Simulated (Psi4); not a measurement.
# C2H3F3 (1,1,2-trifluoroethane) at PBE0/def2-SVP

Aim: the vertical singlet–triplet gap of C2H3F3 (1,1,2-trifluoroethane) at PBE0/def2-SVP, from 2 runs. 

Program for the calculation: Psi4 1.11.

## 1. The system as given

C2H3F3 has 8 atoms, charge 0, and is taken as a singlet. SMILES: `FCC(F)F`. The coordinates come from a PBE0-D4/def2-TZVP relaxation. This is one conformer, not always the lowest.

Bond lengths: F1–C2 1.372 Å, C2–C3 1.509 Å, C3–F4 1.352 Å, C3–F5 1.356 Å, C2–H6 1.093 Å, C2–H7 1.093 Å, C3–H8 1.095 Å. Some angles: F1–C2–C3 109.3°, C2–C3–F4 110.4°, C2–C3–F5 108.3°, F4–C3–F5 107.9°, F1–C2–H6 109.4°, F1–C2–H7 109.2°, C3–C2–H6 109.5°, C3–C2–H7 109.4°, C2–C3–H8 113.0°, F4–C3–H8 108.2°.

## 2. Energy and gradient at PBE0/def2-SVP

job.json reads:

```json
{
 "schema_name": "qcschema_input",
 "schema_version": 1,
 "molecule": {
  "schema_name": "qcschema_molecule",
  "schema_version": 2,
  "symbols": ["F", "C", "C", "F", "F", "H", "H", "H"],
  "geometry": [-2.15957902, -1.28690349, 2.19794046, -0.35564646, 0.36868557, 1.34510706, 0.32673365, -0.28799426, -1.34416219, 1.55751227, -2.52429616, -1.42957781, 1.91183592, 1.51858391, -2.23403422, 1.32602082, 0.22468844, 2.53695732, -1.11210382, 2.2894032, 1.41219233, -1.32054062, -0.41007057, -2.58986965],
  "molecular_charge": 0,
  "molecular_multiplicity": 1,
  "fix_symmetry": "c1",
  "fix_com": true,
  "fix_orientation": true
 },
 "driver": "gradient",
 "model": {
  "method": "pbe0",
  "basis": "def2-SVP"
 },
 "keywords": {
  "puream": true,
  "e_convergence": 1e-09,
  "d_convergence": 1e-08,
  "scf_type": "pk",
  "dft_radial_points": 99,
  "dft_spherical_points": 590,
  "scf_properties": ["LOWDIN_CHARGES", "QUADRUPOLE", "MULLIKEN_CHARGES"]
 }
}
```

The run is started by

```console
psi4 --qcschema job.json -n 1 --memory 1600MB
```

stdout:

```text
[...]
  Running in c1 symmetry.
[...]
  Nuclear repulsion =  191.359785649963328
[...]
  Multiplicity = 1
[...]
  Nalpha       = 21
  Nbeta        = 21
[...]
    Number of basis functions: 85
[...]
   @RKS iter   1:  -376.79798438872842   -2.91468e-01   4.87749e-03 ADIIS/DIIS
[...]
   @RKS iter  11:  -376.86914121947365   -5.85487e-12   8.91067e-09 DIIS
[...]
    Orbital Energies [Eh]
    ---------------------
    Doubly Occupied:
       1A    -24.790738     2A    -24.786382     3A    -24.771719
       4A    -10.397897     5A    -10.324995     6A     -1.280454
       7A     -1.225151     8A     -1.215867     9A     -0.793359
      10A     -0.676504    11A     -0.589655    12A     -0.579472
      13A     -0.561621    14A     -0.519081    15A     -0.510110
      16A     -0.453391    17A     -0.447182    18A     -0.424196
      19A     -0.410884    20A     -0.375431    21A     -0.350750
[...]
  @RKS Final Energy:  -376.86914121947365
   => Energetics <=
    Nuclear Repulsion Energy =            191.3597856499633281
    One-Electron Energy =                -902.2542865514581081
    Two-Electron Energy =                 366.6288595596820983
    DFT Exchange-Correlation Energy =     -32.6034998776609442
    Empirical Dispersion Energy =           0.0000000000000000
    VV10 Nonlocal Energy =                  0.0000000000000000
    Total Energy =                       -376.8691412194736472
[...]
 Multipole Moments:
 ------------------------------------------------------------------------------------
     Multipole            Electronic (a.u.)      Nuclear  (a.u.)        Total (a.u.)
 ------------------------------------------------------------------------------------
 L = 1.  Multiply by 2.5417464519 to convert [e a0] to [Debye]
 Dipole X            :        -10.7305099           10.5078221           -0.2226879
 Dipole Y            :         18.5743109          -18.0453727            0.5289382
 Dipole Z            :         11.9017721          -11.8260949            0.0756772
 Magnitude           :                                                    0.5788718
 L = 2.  Multiply by 1.3450342976 to convert [e a0^2] to [Debye ang]
 Quadrupole XX       :       -124.2225467          102.8410527          -21.3814940
 Quadrupole XY       :        -13.4089190           12.6995648           -0.7093543
[...]
  Mulliken Charges: (a.u.)
   Center  Symbol    Alpha    Beta     Spin     Total
       1     F     4.63723  4.63723  0.00000 -0.27446
       2     C     2.89296  2.89296  0.00000  0.21408
       3     C     2.80817  2.80817  0.00000  0.38366
       4     F     4.61408  4.61408  0.00000 -0.22815
       5     F     4.61855  4.61855  0.00000 -0.23710
       6     H     0.47278  0.47278  0.00000  0.05444
       7     H     0.47473  0.47473  0.00000  0.05054
       8     H     0.48150  0.48150  0.00000  0.03700
   Total alpha = 21.00000, Total beta = 21.00000, Total charge =  0.00000
[...]
  -Total Gradient:
     Atom            X                  Y                   Z
    ------   -----------------  -----------------  -----------------
       1       -0.003166164364    -0.002535878013     0.001790647573
       2        0.008923928327     0.009685735105     0.001194609118
       3       -0.011733806729     0.000472895802    -0.000964758907
       4        0.002413396350    -0.002961760323    -0.000944857790
       5        0.002668622991     0.001876800618    -0.001547816953
       6       -0.005539562410    -0.000543590192    -0.002324847673
       7        0.000871437924    -0.006004905928     0.000083386024
       8        0.005568961506    -0.000012429110     0.002718925093
[...]
```

The result, in JSON:

```text
{
 "driver": "gradient",
 "model": {
  "method": "pbe0",
  "basis": "def2-SVP"
 },
 "success": true,
 "return_result": [-0.0031661643639445125, -0.002535878012660947, 0.0017906475729747434, 0.00892392832692904, 0.00968573510502413, 0.001194609117663296, -0.011733806729195217, 0.0004728958023805501, -0.0009647589065652253, 0.002413396349618513, -0.002961760323066387, -0.0009448577897446953, 0.002668622991464531, 0.001876800618327873, -0.0015478169526804836, -0.005539562410461829, -0.0005435901920604908, -0.0023248476732734696, 0.0008714379237151348, -0.006004905927800341, 8.338602395535806e-05, 0.005568961506239117, -1.2429110409363509e-05, 0.0027189250934913783],
 "properties": {
  "calcinfo_nbasis": 85,
  "calcinfo_nmo": 85,
  "calcinfo_nalpha": 21,
  "calcinfo_nbeta": 21,
  "calcinfo_natom": 8,
  "nuclear_repulsion_energy": 191.35978564996333,
  "return_energy": -376.86914121947365,
  "return_gradient": [-0.0031661643639445125, -0.002535878012660947, 0.0017906475729747434, 0.00892392832692904, 0.00968573510502413, 0.001194609117663296, -0.011733806729195217, 0.0004728958023805501, -0.0009647589065652253, 0.002413396349618513, -0.002961760323066387, -0.0009448577897446953, 0.002668622991464531, 0.001876800618327873, -0.0015478169526804836, -0.005539562410461829, -0.0005435901920604908, -0.0023248476732734696, 0.0008714379237151348, -0.006004905927800341, 8.338602395535806e-05, 0.005568961506239117, -1.2429110409363509e-05, 0.0027189250934913783],
  "scf_one_electron_energy": -902.2542865514581,
  "scf_two_electron_energy": 366.6288595596821,
  "scf_xc_energy": -32.603499877660944,
  "scf_dipole_moment": [-0.22268785388600953, 0.5289381981829777, 0.07567716117440071],
  "scf_total_energy": -376.86914121947365,
  "scf_total_gradient": [-0.0031661643639445125, -0.002535878012660947, 0.0017906475729747434, 0.00892392832692904, 0.00968573510502413, 0.001194609117663296, -0.011733806729195217, 0.0004728958023805501, -0.0009647589065652253, 0.002413396349618513, -0.002961760323066387, -0.0009448577897446953, 0.002668622991464531, 0.001876800618327873, -0.0015478169526804836, -0.005539562410461829, -0.0005435901920604908, -0.0023248476732734696, 0.0008714379237151348, -0.006004905927800341, 8.338602395535806e-05, 0.005568961506239117, -1.2429110409363509e-05, 0.0027189250934913783],
  "scf_iterations": 11
 }
}
```

Run time: 20 s. Hardware: 1 thread of Intel Xeon Platinum 8488C (Sapphire Rapids), shared host; peak memory 0.79 GiB.

## 3. The triplet: a single-point energy at UPBE0/def2-SVP

input.dat reads:

```
memory 1.6 GB

molecule molecule1 {
  0 3
  F     -1.142800    -0.681000     1.163100
  C     -0.188200     0.195100     0.711800
  C      0.172900    -0.152400    -0.711300
  F      0.824200    -1.335800    -0.756500
  F      1.011700     0.803600    -1.182200
  H      0.701700     0.118900     1.342500
  H     -0.588500     1.211500     0.747300
  H     -0.698800    -0.217000    -1.370500
  symmetry c1
}

set {
  basis                def2-SVP
  reference            uks
  puream               true
  e_convergence        1e-09
  d_convergence        1e-08
  scf_type             pk
  dft_radial_points    99
  dft_spherical_points 590
  maxiter              200
}

e, wfn = energy('pbe0', return_wfn=True)
oeprop(wfn, 'MAYER_INDICES', 'DIPOLE', 'MULLIKEN_CHARGES')
print_variables()
```

The run is started by

```console
psi4 input.dat output.dat -n 1
```

output.dat (excerpt; [...] marks lines left out):

```text
[...]
  Running in c1 symmetry.
[...]
  Nuclear repulsion =  191.359785586364609
[...]
  Multiplicity = 3
[...]
  Nalpha       = 22
  Nbeta        = 20
[...]
    Number of basis functions: 85
[...]
   @UKS iter   1:  -376.41862331146808    8.78926e-02   5.51037e-03 DIIS/ADIIS
[...]
   @UKS iter  21:  -376.53470711557452   -3.80851e-12   5.08334e-09 DIIS
[...]
   @S^2 Observed:                2.003469083E+00
[...]
  @UKS Final Energy:  -376.53470711557452
   => Energetics <=
    Nuclear Repulsion Energy =            191.3597855863646089
    One-Electron Energy =                -901.3687771395771051
    Two-Electron Energy =                 366.0196723060273598
    DFT Exchange-Correlation Energy =     -32.5453878683893834
    Empirical Dispersion Energy =           0.0000000000000000
    VV10 Nonlocal Energy =                  0.0000000000000000
    Total Energy =                       -376.5347071155745198
[...]
 Multipole Moments:
 ------------------------------------------------------------------------------------
     Multipole            Electronic (a.u.)      Nuclear  (a.u.)        Total (a.u.)
 ------------------------------------------------------------------------------------
 L = 1.  Multiply by 2.5417464519 to convert [e a0] to [Debye]
 Dipole X            :          1.0758215           -1.2002167           -0.1243952
 Dipole Y            :         -1.8916100            2.1837562            0.2921463
 Dipole Z            :         -1.4911550            1.4030447           -0.0881103
 Magnitude           :                                                    0.3295255
[...]
  Mulliken Charges: (a.u.)
   Center  Symbol    Alpha    Beta     Spin     Total
       1     F     4.71054  4.39581  0.31473 -0.10635
       2     C     3.32895  2.68127  0.64767 -0.01022
       3     C     3.13071  2.63585  0.49486  0.23344
       4     F     4.64115  4.51918  0.12197 -0.16033
       5     F     4.66132  4.48144  0.17988 -0.14275
       6     H     0.49812  0.43478  0.06334  0.06710
       7     H     0.49307  0.44969  0.04338  0.05724
       8     H     0.53615  0.40198  0.13416  0.06187
   Total alpha = 22.00000, Total beta = 20.00000, Total charge = -0.00000
[...]
```

It took 37 s on 1 thread of Intel Xeon Platinum 8488C (Sapphire Rapids), shared host; peak memory 0.79 GiB.

## 4. Results

At PBE0/def2-SVP:

```
                                        quantity          value
                           singlet: total energy  -376.86914 Eh
                          singlet: dipole moment         1.47 D
                            singlet: HOMO energy       -9.54 eV
                            singlet: LUMO energy        2.05 eV
                          singlet: HOMO–LUMO gap       11.59 eV
               singlet: largest force on an atom     0.680 eV/Å
                           triplet: total energy  -376.53471 Eh
                          triplet: dipole moment         0.84 D
     triplet: HOMO energy (highest over α and β)       -0.69 eV
                                   triplet: ⟨S²⟩          2.003
vertical energy of the triplet above the singlet       9.100 eV
```

At this shape the triplet lies 9.10 eV (210 kcal/mol) above the singlet. The largest force (singlet) is 0.68 eV/Å: the shape isn't a stationary point for this species at this level. Mulliken charges (singlet) run from -0.27 on F1 to +0.38 on C3; they depend strongly on the basis.
